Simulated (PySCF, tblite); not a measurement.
C3H4F2S.
Geometry (GFN2-xTB, Å), atoms numbered from 1 in this order:
```
atom  x, y, z in Å
C1    -1.907    0.014   -0.055
S2    -0.444    1.007   -0.483
C3     0.833   -0.094    0.027
F4     0.426   -1.295    0.457
C5     2.118    0.243   -0.020
F6     3.100   -0.594    0.348
H7    -2.767    0.616   -0.330
H8    -1.913   -0.185    1.013
H9    -1.899   -0.912   -0.621
H10    2.462    1.205   -0.358
```

Method used: PBE0/pcSseg-1 in PySCF (dipole) on a GFN2-xTB geometry, gas phase.

Masses are those of the commonest isotopes; rigid-rotor values at the optimised geometry. The values belong to one conformer with, in the numbering `[CH3:1][S:2]/[C:3]([F:4])=[CH:5]/[F:6]`, C1–S2–C3–F4 5°.

Q: What are A, B and C (cm⁻¹)?

A: Ia = 73.21, Ib = 303.72, Ic = 373.46 u·Å²; 505379 MHz·u·Å²/I gives 6903, 1664 and 1353 MHz, that is A = 0.23025, B = 0.05550, C = 0.04514 cm⁻¹.

Q: Classify the top.

A: An asymmetric top: κ = (2 × 1664 − 6903 − 1353)/(6903 − 1353) = -0.89.

Q: What does the inertial defect say?

A: Not planar: Δ = Ic − Ia − Ib = -3.47 u·Å². For a rigid frame Δ = −2 Σ m c², so Σ m c² = 1.74 u·Å² lies off the ab plane: 1.63 from hydrogen and 0.11 from heavier atoms. The atom farthest from that plane is 0.98 Å away.

Q: Give the other two planar moments, Paa and Pbb, and the rms extents of the mass along the axes.

A: Paa = Σ m a² = (Ib + Ic − Ia)/2 = 301.99 and Pbb = Σ m b² = (Ia + Ic − Ib)/2 = 71.48 u·Å². With the mass M = 110.00 u, the rms extents √(P/M) along a, b and c are 1.66, 0.81, 0.13 Å.

Q: Which types of transition are allowed, and where do some lines up to J = 4 fall?

A: The dipole components are |μa| = 2.17 D, |μb| = 0.28 D, |μc| = 0.12 D. Intensities carry the squares of the components, which stand as 1.00 : 0.02 : 0.00 (a : b : c). Some lines, for components of 0.1 D or more:

| type | branch | J(Ka,Kc) | MHz | lower level (cm⁻¹) |
| --- | --- | --- | --- | --- |
| a | Q | 1(1,0) ← 1(1,1) | 311 | 0.275 |
| b | R | 2(0,2) ← 1(1,1) | 782 | 0.275 |
| a | R | 1(0,1) ← 0(0,0) | 3017 | 0.000 |
| b | R | 3(0,3) ← 2(1,2) | 4056 | 0.466 |
| c | Q | 1(1,1) ← 1(0,1) | 5239 | 0.101 |
| a | R | 2(1,1) ← 1(1,0) | 6345 | 0.286 |
| b | R | 1(1,1) ← 0(0,0) | 8256 | 0.000 |
| b | R | 2(1,2) ← 1(0,1) | 10963 | 0.101 |
| a | R | 4(3,1) ← 3(3,0) | 12097 | 2.224 |
| b | R | 3(1,3) ← 2(0,2) | 13519 | 0.301 |
| b | Q | 2(2,0) ← 2(1,1) | 15730 | 0.497 |
| b | Q | 2(2,1) ← 2(1,2) | 16649 | 0.466 |
| b | R | 2(2,0) ← 1(1,1) | 22386 | 0.275 |
| c | R | 3(2,1) ← 2(1,1) | 24835 | 0.497 |
| c | Q | 4(3,2) ← 4(2,2) | 26816 | 1.732 |
| b | Q | 4(3,1) ← 4(2,2) | 26819 | 1.732 |
| c | Q | 3(3,1) ← 3(2,1) | 26913 | 1.326 |
| b | Q | 3(3,0) ← 3(2,1) | 26913 | 1.326 |
| b | Q | 4(3,2) ← 4(2,3) | 27016 | 1.726 |
| c | R | 4(2,3) ← 3(1,3) | 29181 | 0.752 |
| c | R | 3(3,1) ← 2(2,1) | 36031 | 1.022 |
| b | Q | 4(4,0) ← 4(3,1) | 37734 | 2.627 |
| b | R | 4(3,2) ← 3(2,1) | 39007 | 1.326 |

Its lowest GFN2-xTB frequency is 19i cm⁻¹, too small to tell a flat minimum from a shallow saddle. No vibrational averaging or centrifugal distortion is included, and the geometry carries the error of its method. A rigid rotor knows nothing of internal rotation, which can split or shift real lines.

Hardware: one thread of an x86-64 server, shared host. Cost: 18 s wall. This is the PBE0/pcSseg-1 job that gave the dipole, with the shieldings it also computed.
